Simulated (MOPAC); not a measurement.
# C2H3FO (SMILES FC1CO1): RM1

Aim: the adiabatic ionisation energy of C2H3FO at RM1, from 2 runs. 

The results are computed with MOPAC 23.2.5.

3 further runs of the same task are left out: 3 set aside as unsound or not needed.

**1. The structure to begin with**

C2H3FO has 7 atoms, charge 0, and is taken as a singlet. SMILES: `FC1CO1`. All atoms were displaced at random from a relaxed shape. The run starts from this shape.

Bond lengths: F1–C2 1.349 Å, C2–C3 1.454 Å, C2–O4 1.371 Å, C3–O4 1.426 Å, C2–H5 1.075 Å, C3–H6 1.072 Å, C3–H7 1.111 Å. Some angles: F1–C2–C3 119.6°, F1–C2–O4 115.5°, C3–C2–O4 60.6°, C2–C3–O4 56.9°, C2–O4–C3 62.6°, F1–C2–H5 111.4°, C3–C2–H5 122.8°, O4–C2–H5 117.6°, C2–C3–H6 122.1°, C2–C3–H7 117.1°.

**2. A geometry optimisation at RM1**

Input file run.mop:

```
RM1 DISP BONDS MULLIK CYCLES=300 GNORM=0.01 AUX(PRECISION=6) T=10M THREADS=1
RM1 optimise
FC1CO1
F     -1.247058    -1.265850    -0.059473
C     -0.639894    -0.079673    -0.270463
C      0.667913     0.170910     0.312870
O      0.473706    -0.121220    -1.069280
H     -1.355829     0.701159    -0.453440
H      0.998246     1.158701     0.566240
H      1.126783    -0.653892     0.898632
```

Command:

```console
$ mopac run.mop
```

run.out:

```text
MOPAC v23.2.5
RM1 CALCULATION RESULTS
[...]
 *  GNORM      - EXIT WHEN GRADIENT NORM DROPS BELOW 0.010
[...]
           Empirical Formula: C2 H3 O F  =     7 atoms
      MOLECULAR POINT GROUP   :   C1
[...]
 CYCLE:     1 TIME:   0.004 TIME LEFT: 10.00M  GRAD.:   127.439 HEAT: -49.08204
[...]
 CYCLE:    32 TIME:   0.004 TIME LEFT: 10.00M  GRAD.:     0.018 HEAT: -53.94443
[...]
     SCF FIELD WAS ACHIEVED
[...]
                              SUM =        -53.94443 KCAL/MOL = FINAL HEAT OF FORMATION
          TOTAL ENERGY            =      -1095.59295 EV
          ELECTRONIC ENERGY       =      -2708.29049 EV
          CORE-CORE REPULSION     =       1612.69754 EV
          COSMO AREA              =         86.62 SQUARE ANGSTROMS
          COSMO VOLUME            =         69.33 CUBIC ANGSTROMS
          GRADIENT NORM           =          0.01807          =       0.00683 PER ATOM
          IONIZATION POTENTIAL    =         11.612043 EV
          HOMO LUMO ENERGIES (EV) =        -11.612  2.007
          NO. OF FILLED LEVELS    =         12
          MOLECULAR WEIGHT        =         62.0435         POINT GROUP:  C1
[...]
                             CARTESIAN COORDINATES
   1    F       -1.232407964    -1.268108662    -0.092079323
   2    C       -0.691215079    -0.061191817    -0.256186561
   3    C        0.687876178     0.160582735     0.319395731
   4    O        0.471887428    -0.149900913    -1.053665020
   5    H       -1.433613970     0.734429224    -0.457547719
   6    H        1.057770374     1.168519492     0.550528193
   7    H        1.196934577    -0.601051468     0.925990889
           Empirical Formula: C2 H3 O F  =     7 atoms
      MOLECULAR POINT GROUP   :   C1
[...]
              NET ATOMIC CHARGES AND DIPOLE CONTRIBUTIONS
  ATOM NO.   TYPE          CHARGE      No. of ELECS.   s-Pop       p-Pop
    1          F          -0.190653        7.1907     1.91223     5.27842
    2          C           0.187628        3.8124     1.17494     2.63743
    3          C          -0.100420        4.1004     1.19101     2.90941
    4          O          -0.263380        6.2634     1.91750     4.34588
    5          H           0.141575        0.8584     0.85843
    6          H           0.107873        0.8921     0.89213
    7          H           0.117377        0.8826     0.88262
 DIPOLE           X         Y         Z       TOTAL
 POINT-CHG.    -0.175     1.984     1.529     2.511
 HYBRID         0.051    -0.138    -0.051     0.156
 SUM           -0.124     1.846     1.478     2.368
[...]
 * JOB ENDED NORMALLY *
[...]
```

It took 0.08 s on 1 thread of Arm Neoverse V2, shared host.

Steps, from the record of the run:

```
step  energy from the first frame kept (eV)  largest force (eV/Å)
   0                                 0.0000                4.0583
   2                                -0.1541                0.8862
   4                                -0.1815                1.3348
   6                                -0.2025                0.2551
   8                                -0.2079                0.1569
  10                                -0.2106                0.0847
  12                                -0.2108                0.0184
  14                                -0.2108                0.0042
  16                                -0.2109                0.0013
  18                                -0.2109                0.0012
  20                                -0.2109                0.0006
  22                                -0.2109                0.0005
  24                                -0.2109                0.0005
  26                                -0.2109                0.0005
  28                                -0.2109                0.0009
  30                                -0.2109                0.0005
  31                                -0.2109                0.0005
```

After the run. Bond lengths: F1–C2 1.333 Å, C2–C3 1.511 Å, C2–O4 1.413 Å, C3–O4 1.424 Å, C2–H5 1.107 Å, C3–H6 1.098 Å, C3–H7 1.099 Å. Some angles: F1–C2–C3 117.2°, F1–C2–O4 110.3°, C3–C2–O4 58.2°, C2–C3–O4 57.5°, C2–O4–C3 64.3°, F1–C2–H5 113.6°, C3–C2–H5 125.2°, O4–C2–H5 119.6°, C2–C3–H6 121.5°, C2–C3–H7 122.1°.

**3. The doublet cation: a geometry optimisation at RM1**

Input file run.mop:

```
RM1 DISP GNORM=0.05 CHARGE=1 CYCLES=300 DOUBLET AUX(PRECISION=9) THREADS=1
RM1 optimise

F     -1.232408 +1    -1.268109 +1    -0.092079 +1
C     -0.691215 +1    -0.061192 +1    -0.256187 +1
C      0.687876 +1     0.160583 +1     0.319396 +1
O      0.471887 +1    -0.149901 +1    -1.053665 +1
H     -1.433614 +1     0.734429 +1    -0.457548 +1
H      1.057770 +1     1.168519 +1     0.550528 +1
H      1.196935 +1    -0.601051 +1     0.925991 +1
```

Command:

```console
$ mopac run.mop
```

run.out:

```text
MOPAC v23.2.5
RM1 CALCULATION RESULTS
[...]
 *  GNORM      - EXIT WHEN GRADIENT NORM DROPS BELOW 0.050
[...]
           Empirical Formula: C2 H3 O F  =     7 atoms
      MOLECULAR POINT GROUP   :   C1
[...]
 CYCLE:     1 TIME:   0.008 TIME LEFT:  2.00D  GRAD.:   102.890 HEAT:  199.8915
[...]
 CYCLE:    33 TIME:   0.000 TIME LEFT:  2.00D  GRAD.:     0.034 HEAT:  194.8400
[...]
     SCF FIELD WAS ACHIEVED
[...]
                              SUM =        194.84003 KCAL/MOL = FINAL HEAT OF FORMATION
          TOTAL ENERGY            =      -1084.80464 EV
          ELECTRONIC ENERGY       =      -2687.59471 EV
          CORE-CORE REPULSION     =       1602.79007 EV
          COSMO AREA              =         86.90 SQUARE ANGSTROMS
          COSMO VOLUME            =         69.46 CUBIC ANGSTROMS
          GRADIENT NORM           =          0.03359          =       0.01270 PER ATOM
          IONIZATION POTENTIAL    =         19.039329 EV
          ALPHA SOMO LUMO (EV)    =        -19.169 -5.917
          BETA  SOMO LUMO (EV)    =        -19.039 -9.641
          NO. OF ALPHA ELECTRONS  =         12
          NO. OF BETA  ELECTRONS  =         11
          MOLECULAR WEIGHT        =         62.0435         POINT GROUP:  C1
[...]
                             CARTESIAN COORDINATES
   1    F       -1.240669578    -1.267534296    -0.105794819
   2    C       -0.745280390    -0.059691392    -0.207152736
   3    C        0.665214286     0.152524437     0.282665035
   4    O        0.523134205    -0.162423338    -1.046759466
   5    H       -1.458113809     0.762402653    -0.478362108
   6    H        1.078190570     1.159234655     0.584893791
   7    H        1.297570762    -0.549705128     0.902002786
           Empirical Formula: C2 H3 O F  =     7 atoms
      MOLECULAR POINT GROUP   :   C1
[...]
              NET ATOMIC CHARGES AND DIPOLE CONTRIBUTIONS
  ATOM NO.   TYPE          CHARGE      No. of ELECS.   s-Pop       p-Pop
    1          F          -0.086806        7.0868     1.90840     5.17840
    2          C           0.311482        3.6885     1.22688     2.46164
    3          C          -0.177829        4.1778     1.22974     2.94808
    4          O           0.146886        5.8531     1.92478     3.92833
    5          H           0.239518        0.7605     0.76048
    6          H           0.285915        0.7141     0.71409
    7          H           0.280835        0.7192     0.71917
 DIPOLE           X         Y         Z       TOTAL
 POINT-CHG.     1.936     3.794     1.527     4.525
 HYBRID         0.272    -0.244    -0.148     0.395
 SUM            2.208     3.550     1.379     4.402
[...]
                    (S**2)  =    0.758438
[...]
 * JOB ENDED NORMALLY *
[...]
```

Run time: 0.1 s. Hardware: 1 thread of Arm Neoverse V2, shared host.

Steps, from the record of the run:

```csv
step,energy from the first frame kept (eV),largest force (eV/Å)
0,0.0000,3.1330
2,-0.1720,1.3965
4,-0.1976,0.7164
6,-0.2099,0.3930
8,-0.2155,0.1156
10,-0.2178,0.0908
12,-0.2183,0.0412
14,-0.2186,0.0386
16,-0.2189,0.0220
18,-0.2189,0.0127
20,-0.2190,0.0049
22,-0.2190,0.0031
24,-0.2190,0.0024
26,-0.2190,0.0017
28,-0.2190,0.0021
30,-0.2191,0.0032
32,-0.2191,0.0009
```

After the run. Bond lengths: F1–C2 1.309 Å, C2–C3 1.508 Å, C3–O4 1.374 Å, C2–H5 1.121 Å, C3–H6 1.129 Å, C3–H7 1.130 Å. Angles: F1–C2–C3 117.3°, C2–C3–O4 63.7°, F1–C2–H5 117.0°, C3–C2–H5 124.7°, C2–C3–H6 123.7°, C2–C3–H7 127.9°, O4–C3–H6 120.1°, O4–C3–H7 116.5°, H6–C3–H7 101.7°. A long bond or contact: C2–O4 1.525 Å.

**4. Results**

Level: RM1.

| quantity | value |
| --- | --- |
| run 1, RM1: total energy at the end | -40.26230 Eh |
| run 1, RM1: dipole moment | 2.37 D |
| run 1, RM1: HOMO energy | -11.61 eV |
| run 1, RM1: LUMO energy | 2.01 eV |
| run 1, RM1: HOMO–LUMO gap | 13.62 eV |
| run 1, RM1: heat of formation | -53.9 kcal/mol |
| doublet cation: total energy at the end | -39.86584 Eh |
| doublet cation: HOMO energy (over α and β) | -19.04 eV |
| doublet cation: LUMO energy (over α and β) | -9.64 eV |
| doublet cation: heat of formation | 194.8 kcal/mol |
| doublet cation: ⟨S²⟩ | 0.758 |
| adiabatic ionisation energy (to the doublet cation, no zero-point term) | 10.788 eV |

What this shows: The adiabatic ionisation energy (to the doublet cation, no zero-point term) is 10.79 eV (249 kcal/mol). The optimisation (run 1, RM1) took 31 steps and changed the energy by -0.211 eV. Mulliken charges (run 1, RM1) run from -0.29 on O4 to +0.21 on H5. The optimisation (doublet cation) took 32 steps and changed the energy by -0.219 eV.
